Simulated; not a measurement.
Input file:

```yaml
crystal:
  periodic: [false, false, false]
  atoms:
    - {symbol: Al, position_ang: [0.000000, 0.000000, 0.000000]}
    - {symbol: P, position_ang: [0.000000, 0.000000, 2.125600]}
basis:
  gaussian: {orbitals: pcseg-2}
magnetization: {spin_polarized: true, initial_magnetization: 2}
correlation: {method: ccsd_t, electrons: valence}
output: {forces: true}
```

```sh
$ dft run in.yaml --threads 1 --pin off --events-out ev --progress --plain --max-ram 2393MiB
```

Output:

```
446 factors; integrals over basis functions are off by at most 4.2e-4 eV
mean field evaluation 1: about -15852.3323 eV, gradient 9.1e0 eV
mean field evaluation 2: about -15852.4130 eV, gradient 9.2e0 eV
mean field evaluation 4: about -15853.2780 eV, gradient 1.4e0 eV
mean field evaluation 8: about -15853.3281 eV, gradient 1.9e-1 eV
mean field evaluation 16: about -15853.3305 eV, gradient 2.6e-6 eV
mean field evaluation 32: about -15853.4498 eV, gradient 2.1e-6 eV
mean field evaluation 64: about -15852.3323 eV, gradient 9.1e0 eV
mean field evaluation 96: about -15853.3570 eV, gradient 3.2e-5 eV
mean field evaluation 128: about -15853.3916 eV, gradient 4.3e-1 eV
mean field evaluation 160: about -15853.4497 eV, gradient 7.3e-2 eV
...
mean field evaluation 1088: about -15851.4723 eV, gradient 3.0e-2 eV
mean field evaluation 1120: about -15850.9331 eV, gradient 8.9e-2 eV
mean field evaluation 1152: about -15850.8756 eV, gradient 1.3e0 eV
mean field -15853.44984280 eV, -582.6035358687 hartree, gradient 2.2e-6 eV, S^2 2.245816; 18 other end points of the search recorded, 0 dependent functions left out
determinant -15853.44984280 eV, -582.6035358687 hartree, with singles and doubles -15858.05647507 eV, -582.7728264822 hartree
determinant -15853.35695619 eV, -582.6001223488 hartree, with singles and doubles -15857.98860128 eV, -582.7703321665 hartree
determinant -15853.33047455 eV, -582.5991491664 hartree, with singles and doubles -15858.21305378 eV, -582.7785806434 hartree
determinant -15851.47234464 eV, -582.5308641518 hartree, with singles and doubles -15855.39035732 eV, -582.6748484618 hartree
determinant -15850.94737249 eV, -582.5115717810 hartree, with singles and doubles -15855.59439016 eV, -582.6823465306 hartree
determinant -15850.93358995 eV, -582.5110652820 hartree, with singles and doubles -15855.31203746 eV, -582.6719702603 hartree
determinant -15849.96912805 eV, -582.4756219609 hartree, with singles and doubles -15854.96014116 eV, -582.6590383097 hartree
determinant -15853.44984280 eV, -582.6035358687 hartree, with singles and doubles -15858.11707216 eV, -582.7750533841 hartree
determinant -15853.35695619 eV, -582.6001223488 hartree, with singles and doubles -15857.94873089 eV, -582.7688669563 hartree
determinant -15853.33047455 eV, -582.5991491664 hartree, with singles and doubles -15858.17666323 eV, -582.7772433156 hartree
10 core orbitals not correlated: weight in the atoms' cores, before any rotation towards them, 1.000 or more for the frozen orbitals, at most 0.000 for the correlated occupied ones
reference -15853.33047455 eV, -582.5991491664 hartree; 5, 3 occupied and 53, 55 virtual orbitals, 446 factors
second order -4.13235567 eV of doubles, -0.00000000 eV of singles
cycle   1  -4.84618764 eV  change    1.0e-6 eV  update   7.4e-6
cycle   2  -4.84618750 eV  change    1.4e-7 eV  update   7.0e-6
cycle   3  -4.84618719 eV  change    3.1e-7 eV  update   6.1e-6
cycle   4  -4.84618868 eV  change   -1.5e-6 eV  update   4.8e-6
cycle   5  -4.84618699 eV  change    1.7e-6 eV  update   2.1e-6
cycle   6  -4.84618707 eV  change   -7.7e-8 eV  update   9.6e-7
perturbative correction -0.28335682 eV, -0.0104131710 hartree
the calculation of the forces begins
mean field evaluation 1184: about -15853.3305 eV, gradient 2.6e-6 eV
Total energy: -15858.46001843 eV, -582.7876564271 hartree
Atom 0 at     0.000000     0.000000     0.000000 Å, force    -0.000000     0.000000    -1.228570 eV/Å
Atom 1 at     0.000000     0.000000     2.125600 Å, force     0.000000     0.000000     1.228570 eV/Å
Dipole moment:    -0.000000     0.000000    -0.457057 e Å
```

Forces (eV/Å):
```
Al   0.000  0.000 -1.229
P    0.000  0.000  1.229
```

Ran on 1 thread of Arm Neoverse V1, shared host: 25 s wall, 0.25 GiB peak host memory.
